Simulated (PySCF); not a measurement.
Identify the unknown among the candidates.

All candidates are C3H4F2S.

- UV, strongest line: among the 6 lowest singlet transitions: S3 at 5.95 eV (208 nm, f = 0.260) [TDDFT PBE0/def2-SVPD]
- UV, first state: lowest singlet excitation: 2.43 eV (510 nm, f = 0.000) [TDDFT PBE0/def2-SVPD]
- NMR, other nuclei: isotropic shieldings of nuclei other than C and H, by class: 303 (2 F), -614 (1 S) ppm [GIAO PBE0/pcSseg-1]
- Rotational structure: rotational constants A, B, C: 4.482, 1.888, 1.753 GHz [GFN2-xTB]
- Polarisability: 59.9 au [PBE0/def2-SVPD]
- 1H NMR: chemical shifts (computed TMS as zero) by class: 6.21 (1 H), 3.37 (3 H) ppm [GIAO PBE0/pcSseg-1]
- 13C NMR: chemical shifts (computed TMS as zero) by class: 266.4 (1 C), 121.1 (1 C), 36.6 (1 C) ppm [GIAO PBE0/pcSseg-1]
- Triplet: lowest triplet excitation (Tamm–Dancoff): 1.89 eV [TDA PBE0/def2-SVPD]
- Dipole: 1.01 D [PBE0/def2-SVPD]

Gas-phase values; electronic properties from PySCF, density fitting. Levels stand in brackets. Isolated species at its GFN2-xTB geometry (one conformer only). NMR values are class means; diastereotopic atoms form classes of their own.

Question: Which candidate is it?
A. `FC[C@@H]1S[C@H]1F`
B. `CS/C(F)=C/F`
C. `CC(=S)C(F)F`

Answer: C. It is `CC(=S)C(F)F`. Numbering: `[CH3:1][C:2](=[S:3])[CH:4]([F:5])[F:6]`. Its formula, C3H4F2S, gives 1 degree of unsaturation: 0 rings and 1 π bond in the structure found. 3 carbons fall into 3 classes; from least to most shielded: thiocarbonyl carbon [C2] (266.4 ppm), CHF2 carbon [C4] (121.1 ppm), methyl carbon [C1] (36.6 ppm). Hydrogen classes from least to most shielded: 1 H on a CHF2 carbon, C4 (6.21 ppm), 3 H on a methyl carbon, C1 (3.37 ppm). The other shieldings belong to: 303 ppm, fluorine of a CF2 group [F5/F6]; -614 ppm, thiocarbonyl sulfur [S3]. S1 is mainly HOMO→LUMO (weight 1.00); the largest Löwdin shares of the orbital it empties are 0.75 on the thiocarbonyl sulfur, 0.12 on the thiocarbonyl carbon and 0.04 on the methyl carbon, of the orbital it fills 0.44 on the thiocarbonyl sulfur, 0.38 on the thiocarbonyl carbon and 0.05 on the methyl carbon. The optimised geometry has point group Cs and is an asymmetric top.

The others, at the same levels:
- `CS/C(F)=C/F` fails: its computed 13C shifts are 156.0 (1 C), 139.3 (1 C), 16.0 (1 C) ppm, 1H shifts are 6.53 (1 H), 2.36 (3 H) ppm and rotational constant A is 6.903 GHz (against 4.482 GHz).
- `FC[C@@H]1S[C@H]1F` fails: its computed 13C shifts are 90.6 (1 C), 89.2 (1 C), 37.2 (1 C) ppm, 1H shifts are 5.88 (1 H), 5.25 (1 H), 3.74 (1 H), 3.37 (1 H) ppm and smallest rotational constant is 1.460 GHz (against 1.753 GHz).

Each candidate is one conformer, not necessarily the lowest. Dipoles, sizes and rotational constants follow the conformer. The torsions of the flexible species, by atom-mapped SMILES:
- `[CH3:1][C:2](=[S:3])[CH:4]([F:5])[F:6]`: C1–C2–C4–F5 -58°
- `[CH3:1][S:2]/[C:3]([F:4])=[CH:5]/[F:6]`: C1–S2–C3–F4 5°
- `[F:1][CH2:2][C@@H:3]1[S:4][C@H:5]1[F:6]`: F1–C2–C3–S4 158°

Time and hardware: 5 timed runs behind this (inputs of 10 atoms) took 8.5 to 23 s of wall time each (median 17 s), on one thread of Intel Xeon 6975P-C or Intel Xeon Platinum 8488C (where recorded). Among them: PBE0/pcSseg-1 NMR shielding (3 runs), 8.5 to 18 s each; TDDFT PBE0/def2-SVPD, 17 s. This isn't a like-for-like benchmark. Some hosts were shared with other jobs.
